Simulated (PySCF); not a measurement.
Match the calculated data to a structure.

All candidates are C5H12O.

* Polarisability: 67.3 au [PBE0/def2-SVPD]
* UV, strongest line: among the 8 lowest singlet transitions: S6 at 8.82 eV (141 nm, f = 0.029) [TDDFT PBE0/def2-SVPD]
* 13C NMR: chemical shifts (computed TMS as zero) by class: 77.3 (1 C), 43.8 (1 C), 25.4 (1 C), 21.9 (1 C), 21.1 (1 C) ppm [GIAO PBE0/pcSseg-1]
* Rotational structure: rotational constants A, B, C: 4.384, 2.997, 1.949 GHz [GFN2-xTB]
* Triplet: lowest triplet excitation (Tamm–Dancoff): 6.73 eV [TDA PBE0/def2-SVPD]
* Dipole: 1.64 D [PBE0/def2-SVPD]
* UV, first state: lowest singlet excitation: 6.98 eV (178 nm, f = 0.010) [TDDFT PBE0/def2-SVPD]
* NMR, other nuclei: isotropic shieldings of nuclei other than C and H, by class: 261 (1 O) ppm [GIAO PBE0/pcSseg-1]
* 1H NMR: chemical shifts (computed TMS as zero) by class: 3.08 (1 H), 1.24 (3 H), 1.19 (3 H), 0.88 (3 H), 0.85 (1 H), -0.44 (1 H) ppm [GIAO PBE0/pcSseg-1]

Gas-phase values; electronic properties from PySCF, density fitting. Levels stand in brackets. Isolated species at its GFN2-xTB geometry (one conformer only). NMR values are class means; diastereotopic atoms form classes of their own.

Problem. Which candidate is it?
A. `CCC[C@@H](C)O` (2-pentanol)
B. `COCC(C)C` (i-BuOMe)
C. `CC(C)[C@H](C)O` (3-methyl-2-butanol)

Solution. C. It is `CC(C)[C@H](C)O`. Numbering: `[CH3:1][CH:2]([CH3:3])[C@H:4]([CH3:5])[OH:6]`. Its formula, C5H12O, gives 0 degrees of unsaturation, so no ring and no π bond. 5 carbons fall into 5 classes; from least to most shielded: carbinol carbon (C–OH) [C4] (77.3 ppm), sp3 CH carbon [C2] (43.8 ppm), methyl carbon [C5] (25.4 ppm), methyl carbon [C1] (21.9 ppm), methyl carbon [C3] (21.1 ppm). Hydrogen classes from least to most shielded: 1 H on a carbinol carbon (C–OH), C4 (3.08 ppm), 3 H on a methyl carbon, C5 (1.24 ppm, a mean of values up to 0.8 ppm apart in this geometry), 3 H on a methyl carbon, C1 (1.19 ppm, a mean of values up to 1.6 ppm apart in this geometry), 3 H on a methyl carbon, C3 (0.88 ppm, a mean of values up to 0.6 ppm apart in this geometry), 1 H on an sp3 CH carbon, C2 (0.85 ppm), 1 H on an alcohol oxygen, O6 (-0.44 ppm). The other shieldings belong to: 261 ppm, alcohol oxygen [O6]. The optimised geometry has point group C1 and is an asymmetric top.

The others, at the same levels:
- `CCC[C@@H](C)O` fails: its computed 13C shifts are 72.8 (1 C), 45.3 (1 C), 28.7 (1 C), 25.2 (1 C), 17.1 (1 C) ppm, 1H shifts are 3.90 (1 H), 2.06 (1 H), 1.31 (1 H), 1.18 (3 H), 1.16 (1 H), 1.15 (1 H), 1.03 (3 H), 0.45 (1 H) ppm and rotational constant A is 7.294 GHz (against 4.384 GHz).
- `COCC(C)C` fails: it has 4 carbon classes against 5; its computed 13C shifts are 84.6 (1 C), 61.5 (1 C), 33.5 (1 C), 21.3 (2 C) ppm, 1H shifts are 3.54 (3 H), 3.08 (2 H), 1.73 (1 H), 0.93 (6 H) ppm and rotational constant A is 7.105 GHz (against 4.384 GHz).

Each candidate is one conformer, not necessarily the lowest. The conformers computed, where there is a choice (atom-mapped SMILES and torsion angles):
- `[CH3:1][CH:2]([CH3:3])[C@H:4]([CH3:5])[OH:6]`: C1–C2–C4–C5 180°, H–O6–C4–C2 64°
- `[CH3:1][CH2:2][CH2:3][C@@H:4]([CH3:5])[OH:6]`: C1–C2–C3–C4 180°, C2–C3–C4–C5 176°, H–O6–C4–C3 -174°
- `[CH3:1][O:2][CH2:3][CH:4]([CH3:5])[CH3:6]`: C1–O2–C3–C4 -179°, O2–C3–C4–C5 64°

Wall-clock times with 18 atoms in the input: PBE0/pcSseg-1 NMR shielding (3 runs), 18 to 42 s each; TDDFT PBE0/def2-SVPD, 38 s. They ran on one thread (processor not recorded). Each time covers all that its run computed.
